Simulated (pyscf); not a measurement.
**Substitution at O: `[OH]` [doublet] + `[CH3][OH]` → `[OH][OH]` + `[CH3]` [doublet]**

Gas phase, doublet surface, charge 0. Bonds broken: O2–C4. Bonds formed: O1–O2. Single points on ωB97X-D3(BJ)/def2-SVP structures (PySCF, gas phase). Correlated levels are frozen-core, on RHF or UHF. ΔMP2 is the change of the MP2 total energy from the triple- to the quadruple-zeta basis.

Transition state (Å):

```xyz
8

O      1.5678     0.8290    -0.3637
O      0.2188     0.1854     0.2393
H      0.0647     0.8933     0.8820
C     -1.3994    -0.9068     0.7748
H      1.3271     0.7254    -1.2965
H     -1.2408    -1.7449     0.0940
H     -2.2226    -0.2281     0.5344
H     -1.1924    -1.0924     1.8323
```

One imaginary mode, 928i cm⁻¹; descent along it reached the two sides named, in the forms told below.

```tsv
bond	change	reactant side (Å)	saddle	product side
O2–C4	breaks	1.415	2.024	3.1
O1–O2	forms	2.8	1.612	1.421
```

Electronic energies relative to the separated reactants (kcal/mol):

```json
[
 {"level": "ωB97X-D3(BJ)/def2-TZVP", "barrier": "56.8", "reaction energy": "+44.3", "reverse barrier": "12.5"},
 {"level": "PBE/def2-TZVP", "barrier": "39.9", "reaction energy": "+37.6", "reverse barrier": "2.3"},
 {"level": "r²SCAN/def2-TZVP", "barrier": "45.3", "reaction energy": "+40.4", "reverse barrier": "4.9"},
 {"level": "B3LYP-D3(BJ)/def2-TZVP", "barrier": "49.2", "reaction energy": "+42.7", "reverse barrier": "6.5"},
 {"level": "PBE0-D3(BJ)/def2-TZVP", "barrier": "52.8", "reaction energy": "+43.5", "reverse barrier": "9.3"},
 {"level": "M06-2X/def2-TZVP", "barrier": "58.9", "reaction energy": "+45.2", "reverse barrier": "13.7"},
 {"level": "ωB97M-D3(BJ)/def2-TZVP", "barrier": "55.9", "reaction energy": "+43.8", "reverse barrier": "12.1"},
 {"level": "HF/def2-TZVP", "barrier": "76.7", "reaction energy": "+59.0", "reverse barrier": "17.7"},
 {"level": "MP2/def2-QZVPP", "barrier": "74.2", "reaction energy": "+43.6", "reverse barrier": "30.6"},
 {"level": "CCSD/def2-TZVPP", "barrier": "60.6", "reaction energy": "+46.0", "reverse barrier": "14.7"},
 {"level": "CCSD(T)/def2-TZVPP", "barrier": "56.0", "reaction energy": "+44.2", "reverse barrier": "11.8"},
 {"level": "CCSD(T)/def2-TZVPP + ΔMP2(QZVPP)", "barrier": "56.4", "reaction energy": "+44.2", "reverse barrier": "12.2"}
]
```

With CCSD(T)/def2-TZVPP + ΔMP2(QZVPP) energies and thermal terms (ideal gas, 1 atm, RRHO with modes under 100 cm⁻¹ raised to 100, one conformer, R ln 2 for rigid chiral ones), in kcal/mol:

| T (K) | ΔH‡ | ΔG‡ | ΔH | ΔG |
|---|---|---|---|---|
| 298 | 55.1 | 62.7 | +42.4 | +41.5 |
| 600 | 56.0 | 70.1 | +42.8 | +40.3 |
| 900 | 56.7 | 77.0 | +42.9 | +39.1 |
| 1200 | 57.2 | 83.7 | +42.8 | +37.8 |

On the reactant side the descent ends in a complex (not fully relaxed), 6.8 kcal/mol under the separated species and 63.6 kcal/mol under the saddle at ωB97X-D3(BJ)/def2-TZVP. Abstraction by the radical was not located in this set and often lies lower. This is the saddle that the search found; another between the same sides may lie lower. The angle at the attacked O is 170°. The CCSD(T) − MP2 part came from the unnamed code, without density fitting, on the same reference. A UHF reference is spin-contaminated (<S²> up to 1.12), which harms MP2 most. Left out: orbital degeneracy and the spin-orbit lowering of OH.
